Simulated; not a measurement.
Method: B3LYP-D3(BJ)/def2-TZVP. No frequencies were computed at this level; a stability line speaks of the orbitals, not of the geometry.

Input:
```yaml
crystal:
  periodic: [false, false, false]
  atoms:
    - { symbol: C, position_ang: [0.225951, -0.983001, 0.186491] }
    - { symbol: C, position_ang: [1.063571, 0.243967, 0.020261] }
    - { symbol: C, position_ang: [-0.22314, 0.997352, -0.086757] }
    - { symbol: C, position_ang: [-1.058815, -0.219783, 0.147595] }
    - { symbol: H, position_ang: [0.429966, -1.99572, -0.101728] }
    - { symbol: H, position_ang: [1.68592, 0.504645, 0.887301] }
    - { symbol: H, position_ang: [1.7282, 0.273872, -0.855998] }
    - { symbol: H, position_ang: [-0.450998, 1.888948, -0.637939] }
    - { symbol: H, position_ang: [-1.771235, -0.490776, -0.645758] }
    - { symbol: H, position_ang: [-1.62942, -0.219503, 1.086533] }
basis:
  gaussian: { orbitals: def2-tzvp }
hamiltonian:
  xc: b3lyp
  dispersion: d3bj
relax:
  max_steps: 150
magnetization:
  spin_polarized: true
  initial_magnetization: 2
```

Output:

```
Functional definition: B3LYP
984 factors; their error is unknown
mean field evaluation 1: about -4233.7063 eV, gradient 4.4e1 eV
mean field evaluation 2: about -4224.5798 eV, gradient 6.1e1 eV
mean field evaluation 4: about -4243.1823 eV, gradient 1.8e0 eV
mean field evaluation 8: about -4243.1644 eV, gradient 6.3e-2 eV
mean field -4243.16440114 eV, -155.9334156217 hartree, gradient 6.3e-5 eV, S^2 2.009288; 0 other end points of the search recorded, 0 dependent functions left out
reference -4243.16466741 eV, -155.9334254068 hartree; 16, 14 occupied and 144, 146 virtual orbitals, 984 factors
relax step   1: F+E_penalty+E_count = -4243.45832812 eV  Δ(F+E_penalty+E_count) = +0.000e0 eV  max|allowed force component| = 5.315e-1 eV/Å  Δτ_max = 0.0000 Å  (28 SCF iters, accepted)
these checks for a lower state are left out or cut short: starts, cluster_reference, orbital_swaps, neighbouring_geometries, increment
984 factors; their error is unknown
mean field evaluation 16: about -4243.2093 eV, gradient 1.3e0 eV
mean field -4243.18964321 eV, -155.9343432506 hartree, gradient 1.3e-5 eV, S^2 2.009539; 0 other end points of the search recorded, 0 dependent functions left out
reference -4243.18990964 eV, -155.9343530417 hartree; 16, 14 occupied and 144, 146 virtual orbitals, 984 factors
relax step   2: F+E_penalty+E_count = -4243.48391656 eV  Δ(F+E_penalty+E_count) = -2.559e-2 eV  max|allowed force component| = 2.437e-1 eV/Å  Δτ_max = 0.0442 Å  (32 SCF iters, accepted)
these checks for a lower state are left out or cut short: starts, cluster_reference, orbital_swaps, neighbouring_geometries, increment
984 factors; their error is unknown
mean field -4243.20387405 eV, -155.9348662246 hartree, gradient 2.1e-5 eV, S^2 2.009908; 0 other end points of the search recorded, 0 dependent functions left out
reference -4243.20414265 eV, -155.9348760955 hartree; 16, 14 occupied and 144, 146 virtual orbitals, 984 factors
relax step   3: F+E_penalty+E_count = -4243.49792599 eV  Δ(F+E_penalty+E_count) = -1.401e-2 eV  max|allowed force component| = 2.148e-1 eV/Å  Δτ_max = 0.0929 Å  (31 SCF iters, accepted)
these checks for a lower state are left out or cut short: starts, cluster_reference, orbital_swaps, neighbouring_geometries, increment
984 factors; their error is unknown
mean field evaluation 32: about -4243.1761 eV, gradient 4.7e-1 eV
mean field -4243.17730595 eV, -155.9338898649 hartree, gradient 2.2e-5 eV, S^2 2.010264; 0 other end points of the search recorded, 0 dependent functions left out
reference -4243.17757860 eV, -155.9338998846 hartree; 16, 14 occupied and 144, 146 virtual orbitals, 984 factors
relax step   4: F+E_penalty+E_count = -4243.46951873 eV  Δ(F+E_penalty+E_count) = +2.841e-2 eV  max|allowed force component| = 8.150e-1 eV/Å  Δτ_max = 0.1391 Å  (33 SCF iters, rejected (line search))
these checks for a lower state are left out or cut short: starts, cluster_reference, orbital_swaps, neighbouring_geometries, increment
984 factors; their error is unknown
mean field -4243.21537403 eV, -155.9352888410 hartree, gradient 2.1e-5 eV, S^2 2.010094; 0 other end points of the search recorded, 0 dependent functions left out
reference -4243.21564578 eV, -155.9352988276 hartree; 16, 14 occupied and 144, 146 virtual orbitals, 984 factors
relax step   5: F+E_penalty+E_count = -4243.50889711 eV  Δ(F+E_penalty+E_count) = -1.097e-2 eV  max|allowed force component| = 9.996e-2 eV/Å  Δτ_max = 0.0695 Å  (31 SCF iters, accepted)
these checks for a lower state are left out or cut short: starts, cluster_reference, orbital_swaps, neighbouring_geometries, increment
984 factors; their error is unknown
mean field -4243.22324643 eV, -155.9355781463 hartree, gradient 2.6e-5 eV, S^2 2.010315; 0 other end points of the search recorded, 0 dependent functions left out
reference -4243.22351985 eV, -155.9355881942 hartree; 16, 14 occupied and 144, 146 virtual orbitals, 984 factors
relax step   6: F+E_penalty+E_count = -4243.51612923 eV  Δ(F+E_penalty+E_count) = -7.232e-3 eV  max|allowed force component| = 2.214e-2 eV/Å  Δτ_max = 0.1000 Å  (30 SCF iters, accepted)
these checks for a lower state are left out or cut short: starts, cluster_reference, orbital_swaps, neighbouring_geometries, increment
984 factors; their error is unknown
mean field -4243.11067953 eV, -155.9314413892 hartree, gradient 2.6e-5 eV, S^2 2.010122; 0 other end points of the search recorded, 0 dependent functions left out
reference -4243.11095251 eV, -155.9314514210 hartree; 16, 14 occupied and 144, 146 virtual orbitals, 984 factors
relax step   7: F+E_penalty+E_count = -4243.40896705 eV  Δ(F+E_penalty+E_count) = +1.072e-1 eV  max|allowed force component| = 1.729e0 eV/Å  Δτ_max = 0.0929 Å  (30 SCF iters, rejected (line search))
these checks for a lower state are left out or cut short: starts, cluster_reference, orbital_swaps, neighbouring_geometries, increment
984 factors; their error is unknown
mean field evaluation 64: about -4243.2247 eV, gradient 7.4e-3 eV
mean field -4243.22471418 eV, -155.9356320850 hartree, gradient 1.0e-5 eV, S^2 2.010370; 0 other end points of the search recorded, 0 dependent functions left out
reference -4243.22498676 eV, -155.9356421021 hartree; 16, 14 occupied and 144, 146 virtual orbitals, 984 factors
relax step   8: F+E_penalty+E_count = -4243.51748751 eV  Δ(F+E_penalty+E_count) = -1.358e-3 eV  max|allowed force component| = 8.281e-3 eV/Å  Δτ_max = 0.0464 Å  (31 SCF iters, accepted)
these checks for a lower state are left out or cut short: starts, cluster_reference, orbital_swaps, neighbouring_geometries, increment
984 factors; their error is unknown
mean field -4243.22514501 eV, -155.9356479178 hartree, gradient 1.0e-5 eV, S^2 2.010399; 0 other end points of the search recorded, 0 dependent functions left out
reference -4243.22541729 eV, -155.9356579240 hartree; 16, 14 occupied and 144, 146 virtual orbitals, 984 factors
relax step   9: F+E_penalty+E_count = -4243.51780816 eV  Δ(F+E_penalty+E_count) = -3.207e-4 eV  max|allowed force component| = 5.726e-2 eV/Å  Δτ_max = 0.0411 Å  (31 SCF iters, accepted)
these checks for a lower state are left out or cut short: starts, cluster_reference, orbital_swaps, neighbouring_geometries, increment
984 factors; their error is unknown
mean field -4243.22516062 eV, -155.9356484914 hartree, gradient 8.2e-6 eV, S^2 2.010389; 0 other end points of the search recorded, 0 dependent functions left out
reference -4243.22543280 eV, -155.9356584937 hartree; 16, 14 occupied and 144, 146 virtual orbitals, 984 factors
relax step  10: F+E_penalty+E_count = -4243.51788885 eV  Δ(F+E_penalty+E_count) = -8.070e-5 eV  max|allowed force component| = 3.518e-3 eV/Å  Δτ_max = 0.0023 Å  (34 SCF iters, accepted)
984 factors; their error is unknown
mean field evaluation 96: about -4243.2252 eV, gradient 8.9e-3 eV
mean field -4243.22516062 eV, -155.9356484914 hartree, gradient 8.2e-6 eV, S^2 2.010389; 1 other end points of the search recorded, 0 dependent functions left out
reference -4243.22543280 eV, -155.9356584937 hartree; 16, 14 occupied and 144, 146 virtual orbitals, 984 factors
Total energy: -4243.51816103 eV, -155.9464160580 hartree
Atom 0 at     0.226102    -0.996939     0.138039 Å, force    -0.000558     0.003343     0.002680 eV/Å
Atom 1 at     1.073043     0.234498    -0.064024 Å, force    -0.002645    -0.000898    -0.002149 eV/Å
Atom 2 at    -0.226077     0.997069    -0.137145 Å, force     0.000828    -0.002799     0.003518 eV/Å
Atom 3 at    -1.073018    -0.234365     0.064936 Å, force     0.002515     0.000247    -0.002459 eV/Å
Atom 4 at     0.462760    -2.040950     0.280571 Å, force     0.000565    -0.002477     0.000518 eV/Å
Atom 5 at     1.745876     0.501748     0.766900 Å, force    -0.002921    -0.000871    -0.001515 eV/Å
Atom 6 at     1.695148     0.250058    -0.973516 Å, force     0.000715     0.000258     0.000702 eV/Å
Atom 7 at    -0.462819     2.040634    -0.282697 Å, force    -0.000639     0.002879    -0.000222 eV/Å
Atom 8 at    -1.744795    -0.501488    -0.766804 Å, force    -0.000680    -0.000049     0.000780 eV/Å
Atom 9 at    -1.696220    -0.250264     0.973741 Å, force     0.002820     0.000366    -0.001853 eV/Å
Dipole moment:    -0.000017    -0.000084    -0.000590 e Å
```

Cost: around 60 core-seconds (rough).
